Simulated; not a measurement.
Reaction: Cl2 (SMILES ClCl) → Cl2+ (parent SMILES ClCl, doublet) + e-
Each species at its own B3LYP-D3(BJ)/def2-TZVP minimum.

Quantity: adiabatic ionisation energy (0 K, harmonic B3LYP-D3(BJ) zero-point energies), in eV. UHF or UKS for unpaired electrons; spin-orbit terms are left out. CBS(X,Y): correlation extrapolated as X^-3, Hartree-Fock from the larger set (Q,5: extrapolated as (X+1)exp(-9√X)). A bracket is a step between two methods taken in the basis named. Functionals run without relativity, which enters their misses. Double hybrids freeze cores in their MP2 part. 'core' is core correlation in cc-pwCVTZ (1s frozen past Ne), 'X2C' scalar relativity in cc-pVTZ-DK, both at CCSD(T).

Measured: 11.48 eV (CCCBDB table in ASE).

Question: What does PBE/def2-TZVPD give here, and how do the other levels compare?

Answer: PBE gives 11.14 eV, 0.34 eV below it. Errors of the others: r2SCAN/def2-TZVPD -0.22; B3LYP/def2-TZVPD -0.11; PBE0/def2-TZVPD -0.16; wB97M-V/def2-TZVPD -0.07; B2PLYP/def2-TZVPD -0.15; CCSD(T)/CBS(cc-pV(Q+d)Z,cc-pV(5+d)Z) + core + X2C 0.07; CCSD(T)/CBS(cc-pV(Q+d)Z,cc-pV(5+d)Z) + [CCSDT(Q) - CCSD(T)]/cc-pV(T+d)Z + core + X2C 0.05 eV. Nearer than PBE: r2SCAN/def2-TZVPD, B3LYP/def2-TZVPD, PBE0/def2-TZVPD, wB97M-V/def2-TZVPD, B2PLYP/def2-TZVPD, CCSD(T)/CBS(cc-pV(Q+d)Z,cc-pV(5+d)Z) + core + X2C, CCSD(T)/CBS(cc-pV(Q+d)Z,cc-pV(5+d)Z) + [CCSDT(Q) - CCSD(T)]/cc-pV(T+d)Z + core + X2C.
